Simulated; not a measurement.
Steps of a relaxation of `FC1CC(=S)O1` with RKS PBE-D4/def2-SVP.

```sh
$ dft run in.yaml --threads 4 --pin off --events-out ev --progress --plain --max-ram 10444MiB
```

```yaml
crystal:
  periodic: [false, false, false]
  atoms:
    - {symbol: F, position_ang: [-0.939600, -0.892600, 1.641400]}
    - {symbol: C, position_ang: [-0.869800, -0.404000, 0.361400]}
    - {symbol: C, position_ang: [0.508700, -0.492100, -0.267200]}
    - {symbol: C, position_ang: [0.508000, 1.005300, -0.239400]}
    - {symbol: S, position_ang: [1.367100, 2.238800, -0.704800]}
    - {symbol: O, position_ang: [-0.796900, 1.075900, 0.289200]}
    - {symbol: H, position_ang: [-1.634800, -0.775600, -0.286900]}
    - {symbol: H, position_ang: [1.351600, -0.882400, 0.396900]}
    - {symbol: H, position_ang: [0.594200, -0.919700, -1.207600]}
basis:
  gaussian: {orbitals: def2-SVP}
hamiltonian: {xc: pbe, dispersion: d4}
relax: {f_tol: 0.03, max_steps: 200}
```

Positions (Å) and forces (eV/Å) along the path, 6 of 6 steps:

```xyz
9
step=1 energy=-18735.4766 eV
F    -0.940   -0.893    1.641   -0.347    0.459   -0.714
C    -0.870   -0.404    0.361    1.637    0.755    0.674
C     0.509   -0.492   -0.267    1.609    0.529    3.150
C     0.508    1.005   -0.239   -2.128   -0.541    0.210
S     1.367    2.239   -0.705    1.264    1.328   -0.504
O    -0.797    1.076    0.289    0.210   -0.931    0.454
H    -1.635   -0.776   -0.287   -1.519   -0.475   -0.304
H     1.352   -0.882    0.397   -0.898    0.019   -0.440
H     0.594   -0.920   -1.208    0.171   -1.143   -2.527
9
step=2 energy=-18735.7463 eV
F    -0.957   -0.888    1.620   -0.095    0.028   -0.308
C    -0.846   -0.412    0.350    0.267    0.568    0.434
C     0.550   -0.494   -0.261    0.374    0.032    0.460
C     0.479    1.017   -0.287   -1.026   -0.212    1.024
S     1.355    2.278   -0.716    0.549    0.571   -0.420
O    -0.776    1.057    0.353    0.486   -0.618   -0.425
H    -1.698   -0.740   -0.267   -0.272   -0.181    0.007
H     1.332   -0.903    0.429   -0.322    0.169   -0.172
H     0.649   -0.961   -1.237    0.040   -0.357   -0.601
9
step=3 energy=-18735.7885 eV
F    -0.964   -0.877    1.619    0.048   -0.027   -0.035
C    -0.838   -0.411    0.352   -0.271    0.286   -0.085
C     0.560   -0.492   -0.262    0.115   -0.056   -0.030
C     0.490    1.026   -0.250   -0.684    0.051    0.179
S     1.358    2.294   -0.729    0.158    0.034   -0.053
O    -0.781    1.049    0.339    0.535   -0.318   -0.151
H    -1.709   -0.754   -0.252    0.092   -0.031    0.071
H     1.317   -0.914    0.427    0.017   -0.015    0.023
H     0.656   -0.967   -1.261   -0.009    0.077    0.082
9
step=4 energy=-18735.7927 eV
F    -0.937   -0.896    1.604   -0.142    0.040    0.102
C    -0.842   -0.399    0.346   -0.050   -0.140   -0.045
C     0.558   -0.486   -0.259   -0.009   -0.054   -0.133
C     0.475    1.030   -0.246   -0.229   -0.109    0.072
S     1.364    2.273   -0.745    0.147    0.246   -0.064
O    -0.782    1.051    0.349    0.238   -0.101   -0.052
H    -1.711   -0.749   -0.255    0.025    0.021    0.061
H     1.299   -0.913    0.445    0.019    0.032   -0.005
H     0.665   -0.957   -1.257    0.001    0.065    0.063
9
step=5 energy=-18735.7985 eV
F    -0.957   -0.888    1.611   -0.022    0.003    0.018
C    -0.842   -0.407    0.349   -0.033    0.004   -0.008
C     0.559   -0.490   -0.261    0.039   -0.063   -0.107
C     0.477    1.028   -0.251   -0.098   -0.008    0.055
S     1.364    2.284   -0.741    0.021    0.017   -0.011
O    -0.772    1.043    0.348    0.044    0.023   -0.013
H    -1.714   -0.751   -0.250    0.034    0.004    0.011
H     1.309   -0.910    0.437    0.022    0.003    0.011
H     0.665   -0.957   -1.260   -0.007    0.016    0.043
9
step=6 energy=-18735.7989 eV
F    -0.962   -0.885    1.613    0.001    0.001   -0.007
C    -0.842   -0.407    0.349   -0.018   -0.007    0.014
C     0.560   -0.491   -0.262    0.016   -0.008   -0.014
C     0.475    1.027   -0.250   -0.018    0.015    0.007
S     1.363    2.284   -0.739    0.005   -0.006   -0.002
O    -0.771    1.043    0.348    0.013   -0.001   -0.002
H    -1.712   -0.751   -0.251    0.006    0.000   -0.004
H     1.313   -0.909    0.435    0.002    0.004    0.002
H     0.664   -0.958   -1.260   -0.006    0.001    0.006
```

Hardware: 4 threads of an AMD EPYC 7B13 on a shared host. Wall time 6.5 s, peak host memory 0.17 GiB.
